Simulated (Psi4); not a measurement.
# C5H10O (tetrahydropyran): wB97M-V/6-31G(d) (spherical functions), part 2 of 2

Psi4 1.11.

## 3. The doublet cation at the same level

File run.py:

```python
import psi4

psi4.set_memory(2200000000)
psi4.set_num_threads(1)
psi4.core.set_output_file('output.dat', False)

molecule = psi4.geometry("""
1 2
C     -0.135890     0.977550     0.755900
C     -1.307710     0.402510    -0.028210
C     -1.037740    -1.048650    -0.381040
O      0.169440    -1.202150    -1.092230
C      1.278580    -0.752330    -0.347840
C      1.164570     0.718780     0.007220
H     -0.088090     0.493660     1.739630
H     -0.275260     2.046560     0.938130
H     -2.238200     0.474570     0.543310
H     -1.449450     0.969920    -0.954400
H     -1.003230    -1.654520     0.540250
H     -1.823930    -1.456200    -1.019980
H      1.371700    -1.350700     0.574290
H      2.159730    -0.946580    -0.962880
H      2.030470     1.020640     0.604490
H      1.185000     1.306940    -0.916650
units angstrom
symmetry c1
""")

options = {'reference': 'uks', 'puream': True, 'e_convergence': 1e-09, 'd_convergence': 1e-08, 'scf_type': 'pk', 'dft_radial_points': 99, 'dft_spherical_points': 590, 'maxiter': 100}
psi4.set_options(options)

e_tot, wfn = psi4.energy("wb97m-v/6-31G*", return_wfn=True)
print(f'wb97m-v/6-31G* energy: {e_tot:.10f} Eh')
```

Command:

```bash
$ python run.py
```

output.dat:

```text
=> Loading Basis Set <=

    Name: 6-31G*
    Role: ORBITAL
    Keyword: BASIS

         ---------------------------------------------------------
                                   SCF
                              UKS Reference
                        1 Threads,   2098 MiB Core
         ---------------------------------------------------------

  ==> Geometry <==

    Molecular point group: c1
    Full point group: C1

    Geometry (in Angstrom), charge = 1, multiplicity = 2:

       Center              X                  Y                   Z               Mass
    ------------   -----------------  -----------------  -----------------  -----------------
         C           -0.160515691652     1.148829870114     0.945309511480    12.000000000000
         C           -1.332335691652     0.573789870114     0.161199511480    12.000000000000
         C           -1.062365691652    -0.877370129886    -0.191630488520    12.000000000000
         O            0.144814308348    -1.030870129886    -0.902820488520    15.994914619570
         C            1.253954308348    -0.581050129886    -0.158430488520    12.000000000000
         C            1.139944308348     0.890059870114     0.196629511480    12.000000000000
         H           -0.112715691652     0.664939870114     1.929039511480     1.007825032230
         H           -0.299885691652     2.217839870114     1.127539511480     1.007825032230
         H           -2.262825691652     0.645849870114     0.732719511480     1.007825032230
         H           -1.474075691652     1.141199870114    -0.764990488520     1.007825032230
         H           -1.027855691652    -1.483240129886     0.729659511480     1.007825032230
         H           -1.848555691652    -1.284920129886    -0.830570488520     1.007825032230
         H            1.347074308348    -1.179420129886     0.763699511480     1.007825032230
         H            2.135104308348    -0.775300129886    -0.773470488520     1.007825032230
         H            2.005844308348     1.191919870114     0.793899511480     1.007825032230
         H            1.160374308348     1.478219870114    -0.727240488520     1.007825032230

  Running in c1 symmetry.

  Rotational constants: A =      0.15786  B =      0.15172  C =      0.08773 [cm^-1]
  Rotational constants: A =   4732.42233  B =   4548.58999  C =   2630.20034 [MHz]
  Nuclear repulsion =  261.391276086699577

  Charge       = 1
  Multiplicity = 2
  Electrons    = 47
  Nalpha       = 24
  Nbeta        = 23

  ==> Algorithm <==

  SCF Algorithm Type is PK.
  DIIS enabled.
  MOM disabled.
  Fractional occupation disabled.
  Guess Type is SAD.
  Energy threshold   = 1.00e-09
  Density threshold  = 1.00e-08
  Integral threshold = 1.00e-12

  ==> Primary Basis <==

  Basis Set: 6-31G*
    Blend: 6-31G*
    Number of shells: 56
    Number of basis functions: 104
    Number of Cartesian functions: 110
    Spherical Harmonics?: true
    Max angular momentum: 2

  ==> DFT Potential <==

   => LibXC <=

    Version 7.1.2

   => Composite Functional: WB97M-V <=

    wB97M-V Hyb-GGA Exchange-Correlation Functional

    Deriv               =              1
    GGA                 =           TRUE
    Meta                =           TRUE

    Exchange Hybrid     =           TRUE
    MP2 Hybrid          =          FALSE

   => Exchange-Correlation Functionals <=

    1.0000   wB97M-V exchange-correlation functional

   => Exact (HF) Exchange <=

    0.8500            HF,LR [omega = 0.3000]
    0.1500               HF

   => LibXC Density Thresholds  <==

    XC_HYB_MGGA_XC_WB97M_V:  1.00E-13

   => VV10 Non-Local Parameters <=

    VV10 B              =     6.0000E+00
    VV10 C              =     1.0000E-02

   => Molecular Quadrature <=

    Radial Scheme          =       TREUTLER
    Pruning Scheme         =           NONE
    Nuclear Scheme         =       TREUTLER

    Blocking Scheme        =         OCTREE
    BS radius alpha        =              1
    Pruning alpha          =              1
    Radial Points          =             99
    Spherical Points       =            590
    Total Points           =         858667
    Total Blocks           =           5870
    Max Points             =            256
    Max Functions          =            104
    Weights Tolerance      =       1.00E-15

  ==> Integral Setup <==

  Using in-core PK algorithm.
   Calculation information:
      Number of atoms:                  16
      Number of AO shells:              56
      Number of primitives:            130
      Number of atomic orbitals:       110
      Number of basis functions:       104

      Integral cutoff                 1.00e-12
      Number of threads:                 1

  Performing in-core PK
  Using 44725590 doubles for integral storage.
  We computed 1223943 shell quartets total.
  Whereas there are 1274406 unique shell quartets.

  Computing range-separated integrals for PK
  We computed 1223943 wK shell quartets total.
  Whereas there are 1274406 wK unique shell quartets.

  ==> DiskJK: Disk-Based J/K Matrices <==

    J tasked:                  Yes
    K tasked:                  Yes
    wK tasked:                 Yes
    Omega:               3.000E-01
    Memory [MiB]:              892
    Schwarz Cutoff:          1E-12

  Cached 11.1% of DFT collocation blocks in 0.605 [GiB].

  Minimum eigenvalue in the overlap matrix is 4.5576279513E-03.
  Reciprocal condition number of the overlap matrix is 7.7088689072E-04.
    Using symmetric orthogonalization.

  ==> Pre-Iterations <==

  SCF Guess: Superposition of Atomic Densities via on-the-fly atomic UHF (no occupation information).

   -------------------------
    Irrep   Nso     Nmo
   -------------------------
     A        104     104
   -------------------------
    Total     104     104
   -------------------------

  ==> Iterations <==

                        Total Energy        Delta E     RMS |[F,P]|

   @UKS iter SAD:  -271.10898107466807   -2.71109e+02   0.00000e+00
   @UKS iter   1:  -271.17643736440908   -6.74563e-02   4.24926e-03 DIIS/ADIIS
   @UKS iter   2:  -271.23850112636740   -6.20638e-02   3.01037e-03 DIIS/ADIIS
   @UKS iter   3:  -271.28547298244001   -4.69719e-02   8.42784e-04 DIIS/ADIIS
   @UKS iter   4:  -271.28878189396454   -3.30891e-03   2.91823e-04 DIIS/ADIIS
   @UKS iter   5:  -271.28988369350486   -1.10180e-03   1.54724e-04 DIIS/ADIIS
   @UKS iter   6:  -271.29044416354560   -5.60470e-04   7.82338e-05 DIIS
   @UKS iter   7:  -271.29093083088588   -4.86667e-04   3.15569e-05 DIIS
   @UKS iter   8:  -271.29100193356032   -7.11027e-05   2.28331e-05 DIIS
   @UKS iter   9:  -271.29103605623891   -3.41227e-05   1.53250e-05 DIIS
   @UKS iter  10:  -271.29105821565213   -2.21594e-05   7.96310e-06 DIIS
   @UKS iter  11:  -271.29106452727206   -6.31162e-06   2.87311e-06 DIIS
   @UKS iter  12:  -271.29106506880578   -5.41534e-07   1.26555e-06 DIIS
   @UKS iter  13:  -271.29106514035686   -7.15511e-08   5.19973e-07 DIIS
   @UKS iter  14:  -271.29106515505060   -1.46937e-08   1.93997e-07 DIIS
   @UKS iter  15:  -271.29106515750561   -2.45501e-09   1.40913e-07 DIIS
   @UKS iter  16:  -271.29106515807587   -5.70253e-10   4.64520e-08 DIIS
   @UKS iter  17:  -271.29106515814937   -7.34985e-11   1.67106e-08 DIIS
   @UKS iter  18:  -271.29106515815903   -9.66338e-12   5.03835e-09 DIIS
  Energy and wave function converged.

  ==> Post-Iterations <==

   Electrons on quadrature grid:
      Nalpha   =   24.0000035065 ; deviation = 3.506e-06
      Nbeta    =   23.0000031640 ; deviation = 3.164e-06
      Ntotal   =   47.0000066704 ; deviation = 6.670e-06

   @Spin Contamination Metric:   4.017922751E-03
   @S^2 Expected:                7.500000000E-01
   @S^2 Observed:                7.540179228E-01
   @S   Expected:                5.000000000E-01
   @S   Observed:                5.000000000E-01

    Orbital Energies [Eh]
    ---------------------

    Alpha Occupied:

       1A    -19.709707     2A    -10.628622     3A    -10.628600
       4A    -10.559392     5A    -10.559365     6A    -10.538505
       7A     -1.485654     8A     -1.140149     9A     -1.126872
      10A     -0.984358    11A     -0.983968    12A     -0.905017
      13A     -0.858007    14A     -0.828672    15A     -0.806755
      16A     -0.758917    17A     -0.745977    18A     -0.727440
      19A     -0.710161    20A     -0.670096    21A     -0.661980
      22A     -0.624639    23A     -0.617383    24A     -0.614969

    Alpha Virtual:

      25A     -0.026743    26A      0.002663    27A      0.006824
      28A      0.031604    29A      0.042783    30A      0.056403
      31A      0.066738    32A      0.068309    33A      0.077213
      34A      0.082785    35A      0.101682    36A      0.123624
      37A      0.131283    38A      0.133600    39A      0.152508
      40A      0.175892    41A      0.401469    42A      0.401596
      43A      0.427531    44A      0.432289    45A      0.439791
      46A      0.452929    47A      0.469883    48A      0.536321
      49A      0.540748    50A      0.575299    51A      0.604318
      52A      0.638681    53A      0.695467    54A      0.702993
      55A      0.734423    56A      0.737769    57A      0.751361
      58A      0.756083    59A      0.777362    60A      0.783858
      61A      0.804493    62A      0.849580    63A      0.852319
      64A      0.860281    65A      0.877072    66A      0.894437
      67A      0.957860    68A      1.021763    69A      1.176887
      70A      1.180961    71A      1.236476    72A      1.266578
      73A      1.293026    74A      1.389496    75A      1.469125
      76A      1.469626    77A      1.557899    78A      1.601392
      79A      1.625449    80A      1.672881    81A      1.781355
      82A      1.788201    83A      1.817586    84A      1.847364
      85A      1.858195    86A      1.897070    87A      1.903329
      88A      1.975429    89A      1.983726    90A      2.013216
      91A      2.088979    92A      2.142439    93A      2.235422
      94A      2.240462    95A      2.273262    96A      2.274840
      97A      2.287800    98A      2.352533    99A      2.502282
     100A      2.542004   101A      2.548086   102A      2.615925
     103A      2.626838   104A      2.768831

    Beta Occupied:

       1A    -19.691827     2A    -10.628152     3A    -10.628122
       4A    -10.557471     5A    -10.557434     6A    -10.538443
       7A     -1.450587     8A     -1.133259     9A     -1.119104
      10A     -0.976250    11A     -0.973283    12A     -0.888818
      13A     -0.840907    14A     -0.817811    15A     -0.768302
      16A     -0.753623    17A     -0.739488    18A     -0.706685
      19A     -0.694707    20A     -0.653815    21A     -0.632187
      22A     -0.622046    23A     -0.614251

    Beta Virtual:

      24A     -0.340501    25A     -0.021242    26A      0.006690
      27A      0.011308    28A      0.033198    29A      0.044155
      30A      0.059170    31A      0.068150    32A      0.073146
      33A      0.079052    34A      0.084736    35A      0.104812
      36A      0.126687    37A      0.134348    38A      0.138071
      39A      0.163409    40A      0.180320    41A      0.405231
      42A      0.405291    43A      0.429374    44A      0.441928
      45A      0.443512    46A      0.460762    47A      0.472344
      48A      0.541060    49A      0.548077    50A      0.579624
      51A      0.608462    52A      0.641831    53A      0.697496
      54A      0.710257    55A      0.738205    56A      0.740005
      57A      0.759671    58A      0.760647    59A      0.781053
      60A      0.786795    61A      0.807483    62A      0.856011
      63A      0.856211    64A      0.867945    65A      0.880563
      66A      0.898877    67A      0.966177    68A      1.055763
      69A      1.181949    70A      1.186283    71A      1.246400
      72A      1.273976    73A      1.295536    74A      1.404427
      75A      1.476274    76A      1.481463    77A      1.579218
      78A      1.605199    79A      1.634586    80A      1.678440
      81A      1.793764    82A      1.796221    83A      1.820876
      84A      1.852037    85A      1.864133    86A      1.902254
      87A      1.909574    88A      1.988596    89A      1.990489
      90A      2.021880    91A      2.095528    92A      2.148447
      93A      2.239846    94A      2.245148    95A      2.282497
      96A      2.282578    97A      2.292620    98A      2.366567
      99A      2.508693   100A      2.553161   101A      2.555482
     102A      2.627195   103A      2.631318   104A      2.776459

    Final Occupation by Irrep:
              A
    DOCC [    23 ]
    SOCC [     1 ]
    NA   [    24 ]
    NB   [    23 ]

  @UKS Final Energy:  -271.29106515815903

   => Energetics <=

    Nuclear Repulsion Energy =            261.3912760866995768
    One-Electron Energy =                -873.4853239048682099
    Two-Electron Energy =                 367.9853888737837337
    DFT Exchange-Correlation Energy =     -27.3620292652223505
    Empirical Dispersion Energy =           0.0000000000000000
    VV10 Nonlocal Energy =                  0.1796230514482224
    Total Energy =                       -271.2910651581590287

  UHF NO Occupations:
  HONO-2 :   22  A 1.9997523
  HONO-1 :   23  A 1.9988063
  HONO-0 :   24  A 1.0000000
  LUNO+0 :   25  A 0.0011937
  LUNO+1 :   26  A 0.0002477
  LUNO+2 :   27  A 0.0002071
  LUNO+3 :   28  A 0.0001350

Computation Completed

Properties will be evaluated at   0.000000,   0.000000,   0.000000 [a0]

Properties computed using the SCF density matrix

 Multipole Moments:

 ------------------------------------------------------------------------------------
     Multipole            Electronic (a.u.)      Nuclear  (a.u.)        Total (a.u.)
 ------------------------------------------------------------------------------------

 L = 1.  Multiply by 2.5417464519 to convert [e a0] to [Debye]
 Dipole X            :          0.3774771           -0.3532148            0.0242623
 Dipole Y            :         -2.6734936            2.4484875           -0.2250061
 Dipole Z            :         -2.4743713            2.7895883            0.3152170
 Magnitude           :                                                    0.3880440

 ------------------------------------------------------------------------------------

	total time  =        765 seconds =      12.75 minutes
```

Standard output:

```text
wb97m-v/6-31G* energy: -271.2910651582 Eh
```

It took 13 min on 1 thread of Intel Xeon Platinum 8488C (Sapphire Rapids), shared host; peak memory 1.3 GiB.

## 4. Results

What follows sums up all 2 parts.

At wB97M-V/6-31G* (spherical functions):

| quantity | value |
| --- | --- |
| singlet C5H10O: total energy | -271.63146 Eh |
| singlet C5H10O: dipole moment | 1.41 D |
| singlet C5H10O: HOMO energy | -9.25 eV |
| singlet C5H10O: LUMO energy | 4.74 eV |
| singlet C5H10O: HOMO–LUMO gap | 13.98 eV |
| doublet cation: total energy | -271.29107 Eh |
| doublet cation: HOMO energy (highest over α and β) | -16.71 eV |
| doublet cation: LUMO energy (lowest over α and β) | -9.27 eV |
| doublet cation: ⟨S²⟩ | 0.754 |
| vertical ionisation energy (to the doublet cation) | 9.263 eV |

In words: The vertical ionisation energy comes to 9.26 eV (214 kcal/mol). The negative HOMO energy of the first species, 9.25 eV, lies 0.02 eV below that difference.
